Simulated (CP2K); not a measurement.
# C3H4F2 (SMILES C/C(F)=C\F): PM3

Aim: the energy change on altering one bond length of C3H4F2 at PM3, from 2 runs. 

The calculation is run with CP2K 2026.2.

1 further run of the same task is left out (set aside as unsound or not needed).

### 1 The structure to begin with

The species is C3H4F2 (9 atoms), meant as a singlet with charge 0. SMILES: `C/C(F)=C\F`. The coordinates come from a PBE0-D4/def2-TZVP relaxation.

Bond lengths: C1–C2 1.476 Å, C2–F3 1.346 Å, C2–C4 1.323 Å, C4–F5 1.339 Å, C1–H6 1.089 Å, C1–H7 1.093 Å, C1–H8 1.093 Å, C4–H9 1.082 Å. Some angles: C1–C2–F3 114.4°, C1–C2–C4 128.4°, F3–C2–C4 117.1°, C2–C4–F5 120.9°, C2–C1–H6 110.3°, C2–C1–H7 110.4°, C2–C1–H8 110.3°, C2–C4–H9 124.5°, F5–C4–H9 114.6°, H6–C1–H7 109.0°.

### 2 The energy at PM3

Contents of run.inp:

```
&GLOBAL
  PROJECT_NAME run
  RUN_TYPE ENERGY
  PRINT_LEVEL MEDIUM
&END GLOBAL
&FORCE_EVAL
  METHOD Quickstep
  &DFT
    &QS
      METHOD PM3
      EPS_DEFAULT 1.0E-10
      &SE
        &COULOMB
          CUTOFF [angstrom] 50
          RC_RANGE [angstrom] 0
        &END COULOMB
        &EXCHANGE
          CUTOFF [angstrom] 50
          RC_RANGE [angstrom] 0
        &END EXCHANGE
      &END SE
    &END QS
    &POISSON
      PERIODIC NONE
      POISSON_SOLVER ANALYTIC
    &END POISSON
    &SCF
      SCF_GUESS ATOMIC
      EPS_SCF 1.0E-06
      MAX_SCF 50
      &OT
        MINIMIZER DIIS
        PRECONDITIONER FULL_ALL
      &END OT
      &OUTER_SCF
        EPS_SCF 1.0E-06
        MAX_SCF 10
      &END OUTER_SCF
    &END SCF
    &PRINT
      &MOMENTS
        PERIODIC F
        REFERENCE COM
        MAX_MOMENT 1
      &END MOMENTS
      &MO_CUBES
        NLUMO 3
        NHOMO -1
        WRITE_CUBE F
      &END MO_CUBES
      &HIRSHFELD OFF
      &END HIRSHFELD
    &END PRINT
  &END DFT
  &SUBSYS
    &CELL
      ABC 19.3 19.7 19.2
      PERIODIC NONE
    &END CELL
    &COORD
      SCALED T
      C    0.48846632   0.45445685   0.47138542
      C    0.51681865   0.51026396   0.51398958
      F    0.58626425   0.51598985   0.51171354
      C    0.48291192   0.55432487   0.55325000
      F    0.41373575   0.55211168   0.55835938
      H    0.43223316   0.45301015   0.47575000
      H    0.50960104   0.40577157   0.48858854
      H    0.50259067   0.46133503   0.41668750
      H    0.50714508   0.59422843   0.58331250
    &END COORD
  &END SUBSYS
&END FORCE_EVAL
```

Run with:

```bash
$ OMP_NUM_THREADS=1 cp2k.psmp -i run.inp > run.out 2>&1
```

What it wrote:

```text
CP2K| version string:                                       CP2K version 2026.2
[...]
 GLOBAL| Method name                                                        CP2K
[...]
 GLOBAL| Run type                                                         ENERGY
[...]
                             - Atoms:                                          9
[...]
                             - Spherical basis functions:                     24
[...]
 Number of electrons:                                                         30
[...]
     1 OT DIIS     0.15E+00    0.0     0.32364261       -42.7173377923 -4.27E+01
[...]
     7 OT DIIS     0.15E+00    0.0     0.00000049       -47.6781987105 -2.07E-10
  *** SCF run converged in     7 steps ***
  Core-core repulsion energy [eV]:                           2171.48724977124948
  Core Hamiltonian energy [eV]:                             -2153.86979477554314
  Two-electron integral energy [eV]:                        -2630.01444339481850
  Electronic energy [eV]:                                   -3468.87701647295262
  Total energy [eV]:                                        -1297.38976670170314
  Atomic reference energy [eV]:                              1293.92456780766656
  Heat of formation [kcal/mol]:                               -79.90939117417939
[...]
 SE_DIPOLE| Moment [Debye]          0.10313890       0.37419941       0.28679486
 SE_DIPOLE| Derivative [a.u.]       0.00000000       0.00000000       0.00000000
 *** WARNING in qs_scf_post_se.F:140 :: Printing of MO cube files not ***
 *** implemented for Semi-Empirical method.                           ***
 ENERGY| Total FORCE_EVAL ( QS ) energy [hartree]            -47.678198710541167
[...]
```

Wall time 0.54 s (1 thread of Arm Neoverse V2, shared host).

### 3 The distorted shape, same level

Contents of gas.inp:

```
&GLOBAL
    PROJECT gas
    RUN_TYPE ENERGY
    PRINT_LEVEL MEDIUM
&END GLOBAL
&FORCE_EVAL
    METHOD Quickstep
    &DFT
        CHARGE 0
        MULTIPLICITY 1
        &QS
            METHOD PM3
            EPS_DEFAULT 1.0E-10
            &SE
                &COULOMB
                    CUTOFF [angstrom] 50
                    RC_RANGE [angstrom] 0
                &END COULOMB
                &EXCHANGE
                    CUTOFF [angstrom] 50
                    RC_RANGE [angstrom] 0
                &END EXCHANGE
            &END SE
        &END QS
        &POISSON
            PERIODIC NONE
            POISSON_SOLVER ANALYTIC
        &END POISSON
        &SCF
            SCF_GUESS ATOMIC
            EPS_SCF 1.0E-06
            MAX_SCF 50
            &OT ON
                MINIMIZER DIIS
                PRECONDITIONER FULL_ALL
            &END OT
            &OUTER_SCF
                EPS_SCF 1.0E-06
                MAX_SCF 10
            &END OUTER_SCF
        &END SCF
        &PRINT
            &MOMENTS
                PERIODIC F
                REFERENCE COM
                MAX_MOMENT 1
            &END MOMENTS
            &MO_CUBES
                NLUMO 3
                NHOMO -1
                WRITE_CUBE F
            &END MO_CUBES
            &HIRSHFELD OFF
            &END HIRSHFELD
        &END PRINT
    &END DFT
    &SUBSYS
        &CELL
            ABC [angstrom] 19.4 19.8 19.3
            PERIODIC NONE
        &END CELL
        &COORD
            SCALED T
            C    0.49105626   0.45139823   0.46860373
            C    0.51926245   0.50692348   0.51098715
            F    0.58835008   0.51262045   0.50872290
            C    0.48046951   0.55733914   0.55590404
            F    0.41164992   0.55513712   0.56098694
            H    0.43511296   0.44995884   0.47294570
            H    0.51208204   0.40295884   0.48571772
            H    0.50510781   0.45824167   0.41418922
            H    0.50457776   0.59704116   0.58581078
        &END COORD
    &END SUBSYS
&END FORCE_EVAL
```

Run with:

```bash
$ OMP_NUM_THREADS=1 cp2k.psmp gas.inp > gas.out
```

What it wrote:

```text
CP2K| version string:                                       CP2K version 2026.2
[...]
 GLOBAL| Method name                                                        CP2K
[...]
 GLOBAL| Run type                                                         ENERGY
[...]
                             - Atoms:                                          9
[...]
                             - Spherical basis functions:                     24
[...]
 Number of electrons:                                                         30
[...]
     1 OT DIIS     0.15E+00    0.0     0.32380257       -42.7825415125 -4.28E+01
[...]
     7 OT DIIS     0.15E+00    0.0     0.00000100       -47.6506785697 -4.03E-10
  *** SCF run converged in     7 steps ***
  Core-core repulsion energy [eV]:                           2112.98129135164618
  Core Hamiltonian energy [eV]:                             -2150.14213148741965
  Two-electron integral energy [eV]:                        -2518.96013090214319
  Electronic energy [eV]:                                   -3409.62219693849102
  Total energy [eV]:                                        -1296.64090558684529
  Atomic reference energy [eV]:                              1293.92456780766656
  Heat of formation [kcal/mol]:                               -62.64024224731936
[...]
 SE_DIPOLE| Moment [Debye]          0.08621608       0.41286843       0.31915383
 SE_DIPOLE| Derivative [a.u.]       0.00000000       0.00000000       0.00000000
 *** WARNING in qs_scf_post_se.F:140 :: Printing of MO cube files not ***
 *** implemented for Semi-Empirical method.                           ***
 ENERGY| Total FORCE_EVAL ( QS ) energy [hartree]            -47.650678569749893
[...]
```

Run time: 0.54 s. Hardware: 1 thread of Arm Neoverse V2, shared host.

### 4 What came out

At PM3:

| quantity | value |
| --- | --- |
| first shape: total energy | -47.67820 Eh |
| first shape: dipole moment | 0.48 D |
| first shape: heat of formation | -79.9 kcal/mol |
| distorted shape: total energy | -47.65068 Eh |
| distorted shape: dipole moment | 0.53 D |
| distorted shape: heat of formation | -62.6 kcal/mol |
| energy change with the C2–C4 bond stretched from 1.323 to 1.521 Å | 0.749 eV |

**Reading.** With the C2–C4 bond stretched from 1.323 to 1.521 Å the energy rises by 0.75 eV (17.3 kcal/mol). The first shape isn't relaxed at this level, so the change isn't measured from a minimum.
